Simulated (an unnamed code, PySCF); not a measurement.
System: sum formula SiHF2, net charge 0, doublet state. It need not be the lowest isomer of its formula. 
Geometry from a B3LYP-D3(BJ)/def2-TZVP (unnamed code) optimisation:
```xyz
4

Si    -0.0098     0.4860     0.0987
F      1.2817    -0.4565     0.1166
F     -1.2790    -0.4542    -0.1503
H      0.1137     1.3926    -1.0793
```
Charge 0, spin multiplicity 2.


Property: enthalpy of formation at 298 K (from the atomisation energy, B3LYP-D3(BJ)/def2-TZVP harmonic zero-point and thermal terms from the unnamed code, and the atoms' enthalpies of formation in the G2/97 table, which holds older values for B and Si; no spin-orbit terms, and no core term in the frozen-core levels), in kcal/mol. Cores are frozen in the correlated levels unless marked. Open shells are spin-unrestricted. Spin-orbit coupling is left out. No relativistic terms. The coupled-cluster limit lacks core correlation, which all-electron functionals hold. Basis-set limits of correlation are two-point, X^-3; Hartree-Fock from the larger set (for Q and 5 zeta extrapolated as (X+1)exp(-9√X)).

```
level                            program  enthalpy of formation at 298 K (kcal/mol)
------------------------  --------------  -----------------------------------------
r2SCAN-D3(BJ)/def2-TZVPD  unnamed + dftd3                                     -143.1
r2SCAN0/def2-TZVPD               unnamed                                     -132.8
M06-2X/def2-TZVPD                  PySCF                                     -143.4
MP2/cc-pV(D+d)Z                  unnamed                                     -111.7
```

Question: Estimate the value at CCSD(T)/CBS(cc-pV(Q+d)Z,cc-pV(5+d)Z) as computed with the unnamed code.

Answer: -143.7 kcal/mol
